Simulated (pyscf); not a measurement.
Structures and frequencies: ωB97X-D3(BJ)/def2-SVP in PySCF.

**Question.** For the elementary gas-phase step `[F][Mo]([F])([F])([F])([F])[F]` + `[H][H]` → `[FH]` + `[F][MoH]([F])([F])([F])[F]` (singlet surface; F–Mo, H–H broken, F–H, H–Mo formed), what barrier and reaction energy does ωB97M-D3(BJ)/def2-TZVP give, measured from the separated reactants?

**Answer.** ΔE‡ = 40.0 kcal/mol, ΔE = +21.3 kcal/mol. Zero-point energy shifts the barrier by +3.8 kcal/mol. It is a four-centre exchange, with an imaginary mode of 1007i cm⁻¹. At the saddle there is also a short H–Mo contact that neither side keeps. This is the saddle that the search found; another between the same sides may lie lower. Elements past Kr carry the def2 core potentials, without spin-orbit coupling.
